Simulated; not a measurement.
Input file:

```yaml
crystal:
  periodic: [false, false, false]
  atoms:
    - {symbol: Al, position_ang: [0.000000, 0.000000, 0.565388]}
    - {symbol: C, position_ang: [0.000000, 0.000000, -1.279659]}
    - {symbol: H, position_ang: [0.000000, 1.432477, 1.238502]}
    - {symbol: H, position_ang: [0.000000, -1.432476, 1.238502]}
    - {symbol: H, position_ang: [0.000000, 0.000000, -2.363348]}
basis:
  gaussian: {orbitals: cc-pVTZ}
magnetization: {spin_polarized: false, initial_magnetization: 2}
correlation: {method: ccsdt_q, electrons: outside_noble_gas}
```

```sh
$ dft run in.yaml --threads 2 --pin off --events-out ev --progress --plain --max-ram 16896MiB --backend cuda --devices 0, --max-vram 18GiB
```

Output:

```
1306 factors; integrals over basis functions are off by at most 2.0e-7 eV
mean field evaluation 1: about -7657.3786 eV, gradient 1.4e1 eV
mean field evaluation 2: about -7657.3844 eV, gradient 1.4e1 eV
mean field evaluation 4: about -7658.6103 eV, gradient 2.1e0 eV
mean field evaluation 8: about -7658.6273 eV, gradient 4.2e-4 eV
mean field evaluation 16: about -7658.6269 eV, gradient 1.9e-1 eV
mean field -7658.62725986 eV, -281.4493605958 hartree, gradient 1.2e-6 eV, S^2 2.000000; 0 other end points of the search recorded, 0 dependent functions left out
6 core orbitals not correlated: weight in the atoms' cores, before any rotation towards them, 1.000 or more for the frozen orbitals, at most 0.000 for the correlated occupied ones
reference -7658.62725986 eV, -281.4493605958 hartree; 6, 4 occupied and 94, 96 virtual orbitals, 1306 factors
second order -5.26362744 eV of doubles, -0.10798500 eV of singles
cycle   1  -6.04058446 eV  change   -6.7e-1 eV  update   6.6e-2
cycle   2  -6.45471952 eV  change   -4.1e-1 eV  update   2.8e-2
cycle   3  -6.48677927 eV  change   -3.2e-2 eV  update   1.1e-2
cycle   4  -6.47908994 eV  change    7.7e-3 eV  update   5.4e-3
cycle   5  -6.48488293 eV  change   -5.8e-3 eV  update   2.7e-3
cycle   6  -6.48566278 eV  change   -7.8e-4 eV  update   1.2e-3
cycle   7  -6.48518805 eV  change    4.7e-4 eV  update   5.4e-4
cycle   8  -6.48548389 eV  change   -3.0e-4 eV  update   2.8e-4
cycle   9  -6.48556846 eV  change   -8.5e-5 eV  update   1.2e-4
cycle  10  -6.48542494 eV  change    1.4e-4 eV  update   6.2e-5
cycle  11  -6.48544791 eV  change   -2.3e-5 eV  update   3.1e-5
cycle  12  -6.48546390 eV  change   -1.6e-5 eV  update   1.2e-5
cycle  13  -6.48547755 eV  change   -1.4e-5 eV  update   6.3e-6
cycle  14  -6.48548047 eV  change   -2.9e-6 eV  update   2.7e-6
cycle  15  -6.48547918 eV  change    1.3e-6 eV  update   1.3e-6
cycle  16  -6.48547815 eV  change    1.0e-6 eV  update   6.5e-7
cycle  17  -6.48547783 eV  change    3.1e-7 eV  update   3.0e-7
perturbative correction -0.00567685 eV, -0.0002086204 hartree
Total energy: -7665.11841454 eV, -281.6879061306 hartree
```

For the same geometry and basis UCCSDT(Q) lies 1.7 meV lower.

Ran on 2 threads of AMD EPYC 7R13 with a shared H100 80 GB, shared host: 24 s wall, 0.95 GiB peak host memory.
